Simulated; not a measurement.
Input file for the program: R-r2SCAN/def2-TZVPPD on C2H6 (SMILES CC). Files ending in .json are basis or fitting sets from the Basis Set Exchange.

Input:
```yaml
crystal:
  periodic: [false, false, false]
  atoms:
    - {symbol: C, position_ang: [-0.71630965, 0.00759992, 3.81697002]}
    - {symbol: C, position_ang: [0.80777832, -0.02586604, 3.87715455]}
    - {symbol: H, position_ang: [-1.10891597, -0.84837469, 3.26296122]}
    - {symbol: H, position_ang: [-1.07264112, 0.91711335, 3.32749543]}
    - {symbol: H, position_ang: [-1.15803818, -0.01975967, 4.81510801]}
    - {symbol: H, position_ang: [1.16249314, -0.93282967, 4.37052433]}
    - {symbol: H, position_ang: [1.19872334, 0.82754152, 4.43455454]}
    - {symbol: H, position_ang: [1.24370259, 0.00144290, 2.87767278]}
basis:
  gaussian:
    orbitals: def2-TZVPPD.json
hamiltonian:
  xc: {name: r2SCAN}
scf: {lower_state_search: off}
```

The log:

```
WARN dft: RAYON_NUM_THREADS=1 ignored (pool sized by the plan → 1); use --threads N
Functional definition: r2SCAN
these checks for a lower state are left out or cut short: stability, starts, cluster_reference, orbital_swaps, neighbouring_geometries, increment
integrals: 0.05 GiB planned
702 factors; their error is unknown
mean field: 0.60 GiB planned
mean field evaluation 1: about -2162.5105 eV, gradient 6.2e1 eV
mean field evaluation 2: about -2154.9565 eV, gradient 7.9e1 eV
mean field evaluation 4: about -2171.5048 eV, gradient 1.1e0 eV
mean field evaluation 8: about -2171.4755 eV, gradient 6.4e-1 eV
mean field evaluation 16: about -2171.4760 eV, gradient 3.1e-5 eV
mean field -2171.47596306 eV, -79.8002697631 hartree, gradient 2.7e-6 eV, S^2 0.000000; 0 other end points of the search recorded, 0 dependent functions left out
reference -2171.47597290 eV, -79.8002701248 hartree; 9, 9 occupied and 167, 167 virtual orbitals, 702 factors
Total energy: -2171.47597290 eV, -79.8002701248 hartree
Checks for a lower state left out: stability, starts, cluster_reference, orbital_swaps, neighbouring_geometries, increment
```

The run converged.

Cost: around 3 core-seconds (rough).
